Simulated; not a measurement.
Input file:

```yaml
crystal:
  periodic: [false, false, false]
  atoms:
    - {symbol: C, position_ang: [0.000000, 0.000000, 0.362737]}
    - {symbol: Na, position_ang: [0.000000, 0.000000, -1.827483]}
    - {symbol: H, position_ang: [0.000000, 0.000000, 1.464746]}
basis:
  gaussian: {orbitals: cc-pVDZ}
magnetization: {spin_polarized: false, initial_magnetization: 2}
correlation: {method: fic_mrcisd_q, electrons: outside_noble_gas, active_space: {window: {electrons: 4, orbitals: 4}}}
```

```sh
$ dft run in.yaml --threads 1 --pin off --events-out ev --progress --plain --max-ram 2393MiB
```

(1) Roughly how long does this take on 1 thread of Arm Neoverse V2, shared host, and how much host memory?

```
344 factors; integrals over basis functions are off by at most 8.8e-4 eV
mean field evaluation 1: about -5446.5769 eV, gradient 1.3e1 eV
mean field evaluation 2: about -5446.5901 eV, gradient 1.3e1 eV
mean field evaluation 4: about -5447.0183 eV, gradient 6.8e0 eV
mean field evaluation 8: about -5447.1946 eV, gradient 8.8e-1 eV
mean field evaluation 16: about -5447.2270 eV, gradient 1.3e-6 eV
mean field -5447.22701201 eV, -200.1819004283 hartree, gradient 7.4e-6 eV, S^2 2.000000; 0 other end points of the search recorded, 0 dependent functions left out
reference -5447.22701201 eV, -200.1819004283 hartree; 10, 8 occupied and 27, 29 virtual orbitals, 344 factors
state -5447.71242075 eV, -200.1997388706 hartree
contracted CI cycle   1: correlation 0.00000000 eV, 0.0000000000 hartree, residual 1.35e1 eV
contracted CI cycle   2: correlation -2.71774473 eV, -0.0998752765 hartree, residual 2.53e0 eV
contracted CI cycle   3: correlation -2.82815571 eV, -0.1039328052 hartree, residual 6.82e-1 eV
contracted CI cycle   4: correlation -2.83952006 eV, -0.1043504374 hartree, residual 2.69e-1 eV
contracted CI cycle   5: correlation -2.84160401 eV, -0.1044270212 hartree, residual 1.20e-1 eV
contracted CI cycle   6: correlation -2.84200311 eV, -0.1044416877 hartree, residual 5.54e-2 eV
contracted CI cycle   7: correlation -2.84209032 eV, -0.1044448927 hartree, residual 2.58e-2 eV
contracted CI cycle   8: correlation -2.84210710 eV, -0.1044455093 hartree, residual 1.10e-2 eV
contracted CI cycle   9: correlation -2.84210986 eV, -0.1044456109 hartree, residual 4.32e-3 eV
contracted CI cycle  10: correlation -2.84211029 eV, -0.1044456266 hartree, residual 1.67e-3 eV
contracted CI cycle  11: correlation -2.84211035 eV, -0.1044456289 hartree, residual 6.54e-4 eV
state -5447.71242075 eV, -200.1997388706 hartree; corrected -5450.71674950 eV, -200.3101459157 hartree
Total energy: -5450.71674950 eV, -200.3101459157 hartree
```

For the same geometry and basis full CI lies 2.6 meV higher.

## Answers

(1) 0.66 s wall and 0.08 GiB.
